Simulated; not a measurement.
# AlO₂ (sextet): inputs that go wrong

2 inputs are run for AlO₂ (sextet) as typed; the log has to tell whether the result can be used and what must change.

Program: an electronic-structure code, Gaussian basis. Level of theory: the settings change from run to run. These are calculated values, not measurements.

38 further runs of the same task are left out: 17 for a known fault of the program, 11 that didn't finish, 10 set aside as unsound or not needed.

**1. The system**

The geometry is a PBE0/def2-TZVP stationary point (not a proven minimum) of the parent state, kept for this charge and spin.

3 atoms, charge 0, spin multiplicity 6.

Atoms are counted from 1 here; the program's logs count them from 0.

Bond lengths: O1–Al2 1.782 Å, Al2–O3 1.782 Å. Angles: O1–Al2–O3 180.0°.

**2. Try 1**

Contents of in.yaml:

```yaml
crystal:
  periodic: [false, false, false]
  atoms:
    - {symbol: O, position_ang: [0.000000, 0.000000, 1.781800]}
    - {symbol: Al, position_ang: [0.000000, 0.000000, 0.000000]}
    - {symbol: O, position_ang: [0.000000, 0.000000, -1.781800]}
basis:
  gaussian: {orbitals: STO-3G}
magnetization: {spin_polarized: false, initial_magnetization: 5}
correlation: {method: mrci, electrons: outside_noble_gas}
scf: {lower_state_search: light}
```

On the command line:

```bash
> dft run in.yaml --threads 1 --pin off --events-out ev --progress --plain --max-ram 2393MiB
```

Standard output:

```text
Error: YAML parse error: error: line 10 column 23: unknown variant `mrci`, expected one of mp2, rpa, ccsd, ccsd_t, bccd, bccd_t, ccsdt, ccsdt_q, ccsdt_q_b, ccsdtq, fci, sc_nevpt2, fic_nevpt4_sd, fic_mrcisd_q, fic_mrcisd_q_relaxed
  --> <input>:10:23
   |
 8 |   gaussian: {orbitals: STO-3G}
 9 | magnetization: {spin_polarized: false, initial_magnetization: 5}
10 | correlation: {method: mrci, electrons: outside_noble_gas}
   |                       ^ unknown variant `mrci`, expected one of mp2, rpa, ccsd, ccsd_t, bccd, bccd_t, ccsdt, ccsdt_q, ccsdt_q_b, ccsdtq, fci, sc_nevpt2, fic_nevpt4_sd, fic_mrcisd_q, fic_mrcisd_q_relaxed
11 | scf: {lower_state_search: light}
   |
```

Run time: 0.03 s. Hardware: 1 thread of Arm Neoverse V1, shared host.

Diagnosis: The run was refused. The method's name isn't one that the program knows. To mend it, name one from the list in the message.

**3. Try 2**

Contents of in.yaml:

```yaml
crystal:
  periodic: [false, false, false]
  atoms:
    - {symbol: O, position_ang: [0.000000, 0.000000, 1.781800]}
    - {symbol: Al, position_ang: [0.000000, 0.000000, 0.000000]}
    - {symbol: O, position_ang: [0.000000, 0.000000, -1.781800]}
basis:
  gaussian: {orbitals: cc-pVDZ, point_charges: [{charge: 1.00, position_ang: [4.164, -0.736, -0.080]}]}
magnetization: {spin_polarized: false, initial_magnetization: 5}
correlation: {active_space: {window: {electrons: 7, orbitals: 7}, states: [{multiplicity: 6, weights: [1, 1]}], root: 5}}
```

Same command.

Standard output:

```text
Error: the active space averages no state 5, counted from zero
```

Wall time 0.03 s (1 thread of Arm Neoverse V1, shared host).

**Diagnosis.** The run was refused. The root asked for lies beyond the states averaged. To mend it, average more states or name a lower root.

**4. Summary**

| try | level | ended | cause | time |
| --- | --- | --- | --- | --- |
| 1 | 'mrci'/STO-3G | refused | the method's name isn't one that the program knows | 0.03 s |
| 2 | CASSCF(7,7)/cc-pVDZ | refused | the root asked for lies beyond the states averaged | 0.03 s |

2 refused.
